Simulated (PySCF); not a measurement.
# C3H4O (propargyl alcohol) at 6 levels

Wanted: a comparison of 6 runs (HF/STO-3G, HF/3-21G, B3LYP/6-31G*, B2PLYP/def2-SVPD, wB97M-V/def2-SVPD, SCS-MP2/def2-SVPD) of C3H4O (propargyl alcohol). Input form: a Python script.

The results are computed with PySCF 2.14.0.

2 further runs of the same task are left out: 2 set aside as unsound or not needed.

## 1. Starting point

C3H4O has 8 atoms, charge 0, and is taken as a singlet. SMILES: `C#CCO`. The shape is that of a PBE0-D4/def2-TZVP optimisation. This is one conformer, not always the lowest.

Bond lengths: C1–C2 1.200 Å, C2–C3 1.458 Å, C3–O4 1.410 Å, C1–H5 1.064 Å, C3–H6 1.099 Å, C3–H7 1.093 Å, O4–H8 0.961 Å. Angles: C1–C2–C3 178.1°, C2–C3–O4 113.4°, C2–C1–H5 179.3°, C2–C3–H6 108.8°, C2–C3–H7 109.6°, O4–C3–H6 111.4°, O4–C3–H7 106.3°, C3–O4–H8 108.1°, H6–C3–H7 107.1°.

## 2. The energy at HF/STO-3G (run 1)

input.py

```python
from pyscf import gto

system = gto.Mole()
system.atom = '''
C     -0.636000     1.383820    -1.088110
C     -0.111980     0.626580    -0.318250
C      0.516910    -0.328850     0.585990
O     -0.281560    -1.461500     0.847500
H     -1.103180     2.063540    -1.761060
H      1.495600    -0.613620     0.175390
H      0.700350     0.146860     1.552640
H     -0.580130    -1.816820     0.005890
'''
system.basis = 'sto-3g'
system.charge = 0
system.max_memory = 1860
system.verbose = 4
system.build()

mf = system.RHF()
mf.conv_tol = 1e-10
mf.kernel()
if not mf.converged:
    mf = mf.newton().run(mf.mo_coeff, mf.mo_occ)

etot = mf.e_tot
print(f'total energy: {etot:.8f} hartree')
```

The run is started by

```bash
$ OMP_NUM_THREADS=1 python input.py
```

Output:

```text
PySCF version 2.14.0

[INPUT] num. atoms = 8
[INPUT] num. electrons = 30
[INPUT] charge = 0
[INPUT] spin (= nelec alpha-beta = 2S) = 0
[INPUT] symmetry False subgroup None
[INPUT] Mole.unit = angstrom
[INPUT] Symbol           X                Y                Z      unit          X                Y                Z       unit  Magmom
[INPUT]  1 C     -0.636000000000   1.383820000000  -1.088110000000 AA   -1.201865815223   2.615040805696  -2.056229893400 Bohr   0.0
[INPUT]  2 C     -0.111980000000   0.626580000000  -0.318250000000 AA   -0.211611531429   1.184064595130  -0.601405339143 Bohr   0.0
[INPUT]  3 C      0.516910000000  -0.328850000000   0.585990000000 AA    0.976818331049  -0.621436436063   1.107360611734 Bohr   0.0
[INPUT]  4 O     -0.281560000000  -1.461500000000   0.847500000000 AA   -0.532071287633  -2.761834731052   1.601542890569 Bohr   0.0
[INPUT]  5 H     -1.103180000000   2.063540000000  -1.761060000000 AA   -2.084708066098   3.899525447085  -3.327921088927 Bohr   0.0
[INPUT]  6 H      1.495600000000  -0.613620000000   0.175390000000 AA    2.826274391900  -1.159573744556   0.331439064987 Bohr   0.0
[INPUT]  7 H      0.700350000000   0.146860000000   1.552640000000 AA    1.323469691339   0.277525178654   2.934064370045 Bohr   0.0
[INPUT]  8 H     -0.580130000000  -1.816820000000   0.005890000000 AA   -1.096286816644  -3.433292217632   0.011130486874 Bohr   0.0

nuclear repulsion = 102.524720623964
number of shells = 16
number of NR pGTOs = 72
number of NR cGTOs = 24
basis = sto-3g
ecp = {}

******** <class 'pyscf.scf.hf.RHF'> ********
method = RHF
initial guess = minao
damping factor = 0
level_shift factor = 0
DIIS = <class 'pyscf.scf.diis.CDIIS'>
diis_start_cycle = 1
diis_space = 8
diis_damp = 0
SCF conv_tol = 1e-10
SCF conv_tol_grad = None
SCF max_cycles = 50
direct_scf = True
direct_scf_tol = 1e-13
Set gradient conv threshold to 1e-05
Initial guess from minao.
init E= -189.024917309913
  HOMO = -0.224871872557776  LUMO = 0.209516860542939  gap/eV = 11.82032
cycle= 1 E= -188.185474577141  delta_E= 0.839  |g|= 0.466  |ddm|=  3.7
  HOMO = -0.262864387441012  LUMO = 0.369585569709563  gap/eV = 17.20984
cycle= 2 E= -188.261599259759  delta_E= -0.0761  |g|= 0.126  |ddm|= 0.774
  HOMO = -0.32875065803207  LUMO = 0.370898891579028  gap/eV = 19.03843
cycle= 3 E= -188.266227954366  delta_E= -0.00463  |g|= 0.0428  |ddm|= 0.182
  HOMO = -0.331997568245244  LUMO = 0.368450617906041  gap/eV = 19.06017
cycle= 4 E= -188.266699283951  delta_E= -0.000471  |g|= 0.0232  |ddm|= 0.0729
  HOMO = -0.332691344793819  LUMO = 0.368156663746508  gap/eV = 19.07105
cycle= 5 E= -188.266854376179  delta_E= -0.000155  |g|= 0.00129  |ddm|= 0.0269
  HOMO = -0.332333633145237  LUMO = 0.368533513695654  gap/eV = 19.07157
cycle= 6 E= -188.266855378809  delta_E= -1e-06  |g|= 0.000397  |ddm|= 0.00273
  HOMO = -0.33228320846885  LUMO = 0.368560849292957  gap/eV = 19.07094
cycle= 7 E= -188.266855524747  delta_E= -1.46e-07  |g|= 0.000144  |ddm|= 0.0011
  HOMO = -0.332304547689568  LUMO = 0.368535055334098  gap/eV = 19.07082
cycle= 8 E= -188.266855554693  delta_E= -2.99e-08  |g|= 6.97e-05  |ddm|= 0.000458
  HOMO = -0.33229452076518  LUMO = 0.368541628709828  gap/eV = 19.07072
cycle= 9 E= -188.26685556443  delta_E= -9.74e-09  |g|= 1.57e-05  |ddm|= 0.000371
  HOMO = -0.332294810121285  LUMO = 0.368540665880523  gap/eV = 19.07070
cycle= 10 E= -188.266855564802  delta_E= -3.72e-10  |g|= 3.71e-06  |ddm|= 7.2e-05
  HOMO = -0.332295665418023  LUMO = 0.368539643649456  gap/eV = 19.07070
cycle= 11 E= -188.266855564817  delta_E= -1.51e-11  |g|= 7.73e-07  |ddm|= 1.43e-05
  HOMO = -0.332295666333829  LUMO = 0.368539656883591  gap/eV = 19.07070
Extra cycle  E= -188.266855564817  delta_E= -2.27e-13  |g|= 3.76e-07  |ddm|= 1.57e-06
converged SCF energy = -188.266855564817
total energy: -188.26685556 hartree
```

Wall time 0.62 s (1 thread of Arm Neoverse V2, shared host); peak memory 0.12 GiB.

## 3. The energy at HF/3-21G (run 2)

job.py

```python
# C#CCO
from pyscf import gto

system = gto.M(
    atom='''
C     -1.201866     2.615041    -2.056230
C     -0.211612     1.184065    -0.601405
C      0.976818    -0.621436     1.107361
O     -0.532071    -2.761835     1.601543
H     -2.084708     3.899525    -3.327921
H      2.826274    -1.159574     0.331439
H      1.323470     0.277525     2.934064
H     -1.096287    -3.433292     0.011130
''',
    max_memory=1860,
    basis='3-21g',
    verbose=3,
    unit='bohr',
)

mf = system.RHF()
mf.conv_tol = 1e-10
mf.kernel()
if not mf.converged:
    mf = mf.newton().run(mf.mo_coeff, mf.mo_occ)

e_tot = mf.e_tot
print('E(%s) = %.9f' % ('HF', e_tot))
```

The run is started by

```bash
$ OMP_NUM_THREADS=1 python job.py
```

Output:

```text
converged SCF energy = -189.648259216913
E(HF) = -189.648259217
```

Wall time 0.64 s (1 thread of Arm Neoverse V2, shared host); peak memory 0.12 GiB.

Run 3 isn't shown in full; the table further down has it.

## 4. A single-point energy at B2PLYP/def2-SVPD (run 4)

mol.xyz

```xyz
8
C3H4O
C     -0.636000     1.383820    -1.088110
C     -0.111980     0.626580    -0.318250
C      0.516910    -0.328850     0.585990
O     -0.281560    -1.461500     0.847500
H     -1.103180     2.063540    -1.761060
H      1.495600    -0.613620     0.175390
H      0.700350     0.146860     1.552640
H     -0.580130    -1.816820     0.005890
```

run.py

```python
from pyscf import gto, dft, mp

mol = gto.M(
    atom='mol.xyz',
    basis='def2-svpd',
    spin=0,
    max_memory=1860,
    verbose=3,
)

mf = dft.RKS(mol, xc='0.53*HF + 0.47*B88, 0.73*LYP')
mf.grids.level = 5
mf.conv_tol = 1e-10
mf.kernel()
if not mf.converged:
    mf = mf.newton().run(mf.mo_coeff, mf.mo_occ)

pt = mp.MP2(mf, frozen=4).run()
etot = mf.e_tot + 0.27 * pt.e_corr
print('PT2 part  %.8f' % (0.27 * pt.e_corr))
print('E = %.10f Eh' % etot)
```

The run is started by

```bash
$ OMP_NUM_THREADS=1 python run.py
```

Output:

```text
converged SCF energy = -191.344188310455
E(RMP2) = -192.086982704473  E_corr = -0.742794394018001
E(SCS-RMP2) = -192.071796081547  E_corr = -0.72760777109237
PT2 part  -0.20055449
E = -191.5447427968 Eh
```

Run time: 22 s. Hardware: 1 thread of Arm Neoverse V2, shared host; peak memory 0.61 GiB.

Run 5 isn't shown in full; the table further down has it.

## 5. The energy at SCS-MP2/def2-SVPD (run 6)

input.py

```python
from pyscf import gto, mp

mol = gto.Mole()
mol.atom = '''
C     -0.636000     1.383820    -1.088110
C     -0.111980     0.626580    -0.318250
C      0.516910    -0.328850     0.585990
O     -0.281560    -1.461500     0.847500
H     -1.103180     2.063540    -1.761060
H      1.495600    -0.613620     0.175390
H      0.700350     0.146860     1.552640
H     -0.580130    -1.816820     0.005890
'''
mol.verbose = 4
mol.max_memory = 1860
mol.spin = 0
mol.basis = 'def2-svpd'
mol.build()

myscf = mol.RHF()
myscf.conv_tol = 1e-10
myscf.kernel()
if not myscf.converged:
    myscf = myscf.newton().run(myscf.mo_coeff, myscf.mo_occ)

pt = mp.MP2(myscf, frozen=4).run()
e_tot = myscf.e_tot + 1.2 * pt.e_corr_os + pt.e_corr_ss / 3
print('E(%s) = %.9f' % ('SCS-MP2', e_tot))
```

The run is started by

```bash
$ OMP_NUM_THREADS=1 python input.py
```

Output:

```text
PySCF version 2.14.0

[... 68 lines left out ...]
converged SCF energy = -190.579279916242
[... 1 line left out ...]
******** <class 'pyscf.mp.mp2.RMP2'> ********
nocc = 11, nmo = 111
frozen orbitals 4
E(RMP2) = -191.181133749692  E_corr = -0.601853833450577
E(SCS-RMP2) = -191.16989438911  E_corr = -0.590614472868222
E_corr(same-spin) = -0.151857839160542
E_corr(oppo-spin) = -0.449995994290035
E(SCS-MP2) = -191.169894389
```

Wall time 3.3 s (1 thread of Arm Neoverse V2, shared host); peak memory 0.35 GiB.

## 6. All runs side by side

| run | level | integration grid | frozen core orbitals | energy (Eh) | dipole moment (D) of the reference | HOMO energy (eV) | LUMO energy (eV) | wall time |
| --- | --- | --- | --- | --- | --- | --- | --- | --- |
| 1 | HF/STO-3G | – | – | -188.266856 | 1.32 | -9.04 | 10.03 | 0.62 s |
| 2 | HF/3-21G | – | – | -189.648259 | 1.89 | -10.76 | 5.22 | 0.64 s |
| 3 | B3LYP/6-31G* (spherical functions) | 5 | – | -191.848054 | 1.46 | -7.26 | 0.80 | 9.9 s |
| 4 | B2PLYP/def2-SVPD | 5 | 4 | -191.544743 | 1.52 | -9.08 | 1.11 | 22 s |
| 5 | wB97M-V/def2-SVPD | 5 | – | -191.653163 | 1.48 | -10.28 | 1.47 | 1.7 min |
| 6 | SCS-MP2/def2-SVPD | – | 4 | -191.169894 | 1.59 | -10.88 | 2.45 | 3.3 s |

## 7. Summary of results

```
                                          quantity          value
                               run 6: total energy  -191.16989 Eh
       run 6: dipole moment (Hartree–Fock density)         1.59 D
        run 6: HOMO energy (Hartree–Fock orbitals)      -10.88 eV
        run 6: LUMO energy (Hartree–Fock orbitals)        2.45 eV
      run 6: HOMO–LUMO gap (Hartree–Fock orbitals)       13.33 eV
run 6: correlation energy (4 core orbitals frozen)     -590.6 mEh
```

In words: Over runs 1, 2, 3, 4, 5 the dipole moment (its size) runs from 1.32 D (HF/STO-3G) to 1.89 D (HF/3-21G). Over runs 1, 2, 3, 4, 5 the HOMO–LUMO gap runs from 8.06 eV (B3LYP/6-31G*) to 19.07 eV (HF/STO-3G). The two ends differ in method and basis. Totals of different functionals can't be ranked against each other. In run 1 the basis is minimal, so the values are rough. All runs together took 2.3 min, the longest 1.7 min.
